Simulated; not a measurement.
in.yaml

```yaml
crystal:
  periodic: [false, false, false]
  atoms:
    - {symbol: Zr, position_ang: [0.000000, 0.000000, 0.000000]}
    - {symbol: B, position_ang: [0.000000, 0.000000, 2.147200]}
basis:
  gaussian: {orbitals: def2-SVP}
magnetization: {spin_polarized: true, initial_magnetization: 3}
correlation: {method: ccsdt_q, electrons: outside_noble_gas}
```

```sh
$ dft run in.yaml --threads 1 --pin off --events-out ev --progress --plain --max-ram 4096MiB --backend cpu
```

Question: Roughly how long does this take on 1 thread of AMD EPYC 7R13, shared host, and how much host memory?

Answer: 58 s wall and 0.26 GiB.

```
798 factors; integrals over basis functions are off by at most 1.7e-7 eV
mean field evaluation 1: about -1928.1726 eV, gradient 1.5e1 eV
mean field evaluation 2: about -1928.2351 eV, gradient 1.5e1 eV
mean field evaluation 4: about -1930.6299 eV, gradient 2.2e0 eV
mean field evaluation 8: about -1930.9154 eV, gradient 4.5e-1 eV
mean field evaluation 16: about -1930.9624 eV, gradient 1.7e-2 eV
mean field evaluation 32: about -1930.9625 eV, gradient 1.3e-3 eV
mean field evaluation 64: about -1930.2462 eV, gradient 1.3e0 eV
mean field evaluation 96: about -1931.2615 eV, gradient 5.9e-4 eV
mean field evaluation 128: about -1930.9625 eV, gradient 2.6e-3 eV
mean field evaluation 160: about -1930.6082 eV, gradient 2.8e-2 eV
...
mean field -1931.26150300 eV, -70.9725511792 hartree, gradient 2.9e-6 eV, S^2 4.777159; 51 other end points of the search recorded, 0 dependent functions left out
determinant -1931.26150300 eV, -70.9725511792 hartree, with singles and doubles -1934.54916696 eV, -71.0933706014 hartree
determinant -1931.22532586 eV, -70.9712216940 hartree, with singles and doubles -1934.82615790 eV, -71.1035498304 hartree
determinant -1931.18185239 eV, -70.9696240733 hartree, with singles and doubles -1934.62666658 eV, -71.0962186596 hartree
determinant -1931.11106204 eV, -70.9670225758 hartree, with singles and doubles -1934.48419716 eV, -71.0909830052 hartree
determinant -1931.10976369 eV, -70.9669748625 hartree, with singles and doubles -1934.47320084 eV, -71.0905788978 hartree
determinant -1931.09430547 eV, -70.9664067833 hartree, with singles and doubles -1934.47359284 eV, -71.0905933034 hartree
determinant -1930.96246985 eV, -70.9615619136 hartree, with singles and doubles -1934.85266421 eV, -71.1045239196 hartree
determinant -1930.85850116 eV, -70.9577411348 hartree, with singles and doubles -1934.45104342 eV, -71.0897646277 hartree
determinant -1930.77635237 eV, -70.9547222224 hartree, with singles and doubles -1934.70365603 eV, -71.0990479700 hartree
determinant -1930.60828122 eV, -70.9485457216 hartree, with singles and doubles -1933.72552838 eV, -71.0631024417 hartree
determinant -1930.54680409 eV, -70.9462864785 hartree, with singles and doubles -1934.19689058 eV, -71.0804246832 hartree
determinant -1930.51498804 eV, -70.9451172603 hartree, with singles and doubles -1934.77312780 eV, -71.1016010103 hartree
determinant -1930.50158797 eV, -70.9446248168 hartree, with singles and doubles -1933.72301530 eV, -71.0630100876 hartree
determinant -1930.48946369 eV, -70.9441792577 hartree, with singles and doubles -1933.71556254 eV, -71.0627362040 hartree
determinant -1930.24921567 eV, -70.9353503061 hartree, with singles and doubles -1933.97859956 eV, -71.0724026362 hartree
determinant -1930.16717720 eV, -70.9323354479 hartree, with singles and doubles -1933.26969400 eV, -71.0463508372 hartree
determinant -1930.15566639 eV, -70.9319124332 hartree, with singles and doubles -1933.68795644 eV, -71.0617216983 hartree
determinant -1930.05020517 eV, -70.9280368050 hartree, with singles and doubles -1932.94035689 eV, -71.0342479215 hartree
determinant -1929.96712416 eV, -70.9249836343 hartree, with singles and doubles -1934.08794513 eV, -71.0764210116 hartree
determinant -1929.92181569 eV, -70.9233185785 hartree, with singles and doubles -1933.24881782 eV, -71.0455836516 hartree
determinant -1929.91466003 eV, -70.9230556129 hartree, with singles and doubles -1933.80148729 eV, -71.0658938802 hartree
determinant -1929.87625566 eV, -70.9216442783 hartree, with singles and doubles -1934.27931504 eV, -71.0834537260 hartree
determinant -1929.83595417 eV, -70.9201632259 hartree, with singles and doubles -1932.53839588 eV, -71.0194761268 hartree
determinant -1929.74576633 eV, -70.9168488839 hartree, with singles and doubles -1932.47314305 eV, -71.0170781298 hartree
determinant -1929.70289514 eV, -70.9152733966 hartree, with singles and doubles -1934.19719205 eV, -71.0804357620 hartree
determinant -1929.67121501 eV, -70.9141091737 hartree, with singles and doubles -1932.76368557 eV, -71.0277553703 hartree
determinant -1929.31717160 eV, -70.9010983182 hartree, with singles and doubles -1933.02326592 eV, -71.0372947724 hartree
determinant -1931.26150300 eV, -70.9725511792 hartree, with singles and doubles -1934.57687068 eV, -71.0943886944 hartree
determinant -1931.22532586 eV, -70.9712216940 hartree, with singles and doubles -1934.88776352 eV, -71.1058137952 hartree
determinant -1931.18185239 eV, -70.9696240733 hartree, with singles and doubles -1934.68472052 eV, -71.0983521027 hartree
determinant -1931.11106204 eV, -70.9670225758 hartree, with singles and doubles -1934.48970409 eV, -71.0911853811 hartree
determinant -1931.10976369 eV, -70.9669748625 hartree, with singles and doubles -1934.50461491 eV, -71.0917333437 hartree
determinant -1931.09430547 eV, -70.9664067833 hartree, with singles and doubles -1934.50567243 eV, -71.0917722066 hartree
determinant -1930.96246985 eV, -70.9615619136 hartree, with singles and doubles -1934.88327374 eV, -71.1056487989 hartree
determinant -1930.85850116 eV, -70.9577411348 hartree, with singles and doubles -1934.57257962 eV, -71.0942310008 hartree
determinant -1930.77635237 eV, -70.9547222224 hartree, with singles and doubles -1934.75743698 eV, -71.1010243832 hartree
determinant -1930.51498804 eV, -70.9451172603 hartree, with singles and doubles -1934.77702676 eV, -71.1017442944 hartree
5 core orbitals not correlated: weight in the atoms' cores, before any rotation towards them, 0.996 or more for the frozen orbitals, at most 0.002 for the correlated occupied ones
reference -1931.22532586 eV, -70.9712216940 hartree; 5, 2 occupied and 35, 38 virtual orbitals, 798 factors
second order -2.73440436 eV of doubles, -0.00000000 eV of singles
...
cycle  57  -4.04402479 eV  change   -1.6e-7 eV  update   1.8e-6
cycle  58  -4.04402608 eV  change   -1.3e-6 eV  update   1.5e-6
cycle  59  -4.04402838 eV  change   -2.3e-6 eV  update   1.3e-6
cycle  60  -4.04403071 eV  change   -2.3e-6 eV  update   9.5e-7
cycle  61  -4.04403267 eV  change   -2.0e-6 eV  update   6.8e-7
cycle  62  -4.04403335 eV  change   -6.8e-7 eV  update   4.8e-7
cycle  63  -4.04403356 eV  change   -2.1e-7 eV  update   3.7e-7
cycle  64  -4.04403381 eV  change   -2.5e-7 eV  update   2.8e-7
cycle  65  -4.04403412 eV  change   -3.1e-7 eV  update   2.0e-7
cycle  66  -4.04403416 eV  change   -4.7e-8 eV  update   1.8e-7
perturbative correction -0.09682953 eV, -0.0035584194 hartree
WARN: the results are in doubt because among natural orbitals the method converges to other amplitudes
Total energy: -1935.36618955 eV, -71.1233956278 hartree
In doubt: among natural orbitals the method converges to other amplitudes
```

The determinant lies 0.04 eV above the lowest one of its kind in the log. Its ⟨S²⟩ is 4.64 against 3.75 for a pure state. The T1 diagnostic is 0.143.
